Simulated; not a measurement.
# Two structures, one formula

Two relaxed structures of CH2OS2, singlet (PBE0-D4/def2-TZVP; forces vanish, vibrations not checked).

A:

```xyz
6
angstrom
O -1.5606 -1.0101 -1.1007
C 0.8989 -1.0237 -0.0181
S -0.4377 -0.3924 -0.4278
S -0.9954 1.6153 -0.0997
H 1.6076 -0.3689 0.4826
H -2.1969 1.4444 -0.6777
```

B:

O1  (1.447, -1.951, 0.782)
C2  (0.852, -1.003, 0.876)
S3  (-0.801, -0.100, -2.014)
S4  (-1.195, 1.504, -0.809)
H5  (-1.890, -0.842, -1.735)
H6  (-0.564, 1.062, 0.297)
(Å)

Computed with an electronic-structure code (basis: def2-TZVPP); correlated methods freeze the cores. B3LYP uses VWN-RPA correlation.

(1) Which structure is lower at CCSD(T), and by how much? (An estimate is asked for; the value comes from the calculation.)

No T1 diagnostic of these runs exceeds 0.028. The T1 diagnostic is large here, which may signal multireference character or strong orbital relaxation, so CCSD(T) is less sure.

Results:

(1) By the calculation: B, by 87.11 kcal/mol (electronic energy, against the other). By their contacts, A is CH₂OS₂ ([CH][S]([O])[SH]) and B is a complex of H₂S₂ ([SH][SH]) + CO.

All methods give the same order:

| method | E(B) − E(A) (kcal/mol) |
| --- | --- |
| PBE-D4 | -65.47 |
| r2SCAN-D4 | -68.17 |
| PBE0-D4 | -74.86 |
| B3LYP-D4 | -80.03 |
| wB97M-V | -88.02 |
| HF | -114.74 |
| MP2 | -83.38 |
| CCSD | -93.29 |
| CCSD(T) | -87.11 |

Labels in which every atom is bracketed show which atoms are joined, not bond orders.

For scale, one of the runs: CCSD(T)/def2-TZVPP, 174 basis functions, launched by `dft run in.yaml --threads 2 --pin off --events-out ev --progress --plain --max-ram 4352MiB`. The run took 41 s on 2 CPU threads of an Arm Neoverse V2 (shared host), with 1.5 GiB of host memory at its peak.
